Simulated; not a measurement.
**CH₆AlSi+: geometry optimisation**

Program: an electronic-structure code. Level of theory: RHF-MP2, frozen core/def2-TZVP. These are calculated values, not measurements.

## Step 1: Where the work starts


Atoms are counted from 1 here; the program's logs count them from 0.

Bond lengths: C1–Al2 1.899 Å, C1–Si3 1.947 Å, C1–H4 1.115 Å, C1–H5 1.115 Å, Al2–H6 1.576 Å, Si3–H7 1.499 Å, Si3–H8 1.496 Å, Si3–H9 1.500 Å. Angles: Al2–C1–Si3 115.2°, Al2–C1–H4 108.0°, Al2–C1–H5 107.9°, Si3–C1–H4 109.1°, Si3–C1–H5 109.1°, H4–C1–H5 107.2°, C1–Al2–H6 176.4°, C1–Si3–H7 107.3°, C1–Si3–H8 106.9°, C1–Si3–H9 107.3°, H7–Si3–H8 112.4°, H7–Si3–H9 110.3°, H8–Si3–H9 112.4°.

As a file:

```
C    -0.46393    0.30884   -0.58527
Al    0.24016    1.96185    0.02820
Si    0.17204   -1.26713    0.36406
H    -0.21525    0.20885   -1.66753
H    -1.57497    0.35974   -0.50555
H     0.87495    3.28321    0.60649
H     1.66210   -1.31343    0.20435
H    -0.50507   -2.44898   -0.25351
H    -0.19004   -1.09297    1.80875
```

## Step 2: Relaxation

The input, input.yaml:

```yaml
crystal:
  periodic: [false, false, false]
  atoms:
    - { symbol: C, position_ang: [-0.463926, 0.308838, -0.585271] }
    - { symbol: Al, position_ang: [0.240165, 1.961849, 0.028201] }
    - { symbol: Si, position_ang: [0.17204, -1.26713, 0.364064] }
    - { symbol: H, position_ang: [-0.215247, 0.208852, -1.667535] }
    - { symbol: H, position_ang: [-1.574969, 0.359744, -0.505555] }
    - { symbol: H, position_ang: [0.874953, 3.283214, 0.606493] }
    - { symbol: H, position_ang: [1.662104, -1.313433, 0.204352] }
    - { symbol: H, position_ang: [-0.505067, -2.448985, -0.253508] }
    - { symbol: H, position_ang: [-0.190043, -1.092969, 1.808749] }
total_charge: 1
basis:
  gaussian: { orbitals: def2-TZVP }
hamiltonian:
  xc: hf
output:
  forces: true
correlation:
  method: mp2
relax:
  f_tol: 0.003
  max_steps: 120
```

The run is started by

```console
dft run input.yaml --threads 1 --pin off --max-ram 2560MiB --backend cpu --events-out ev --progress --plain --runs-dir out
```

**Question.** How long does this run take on 1 thread of AMD EPYC (Zen 3), shared host, and how much memory does it need?

About 2.4 min, with a peak of 0.36 GiB.
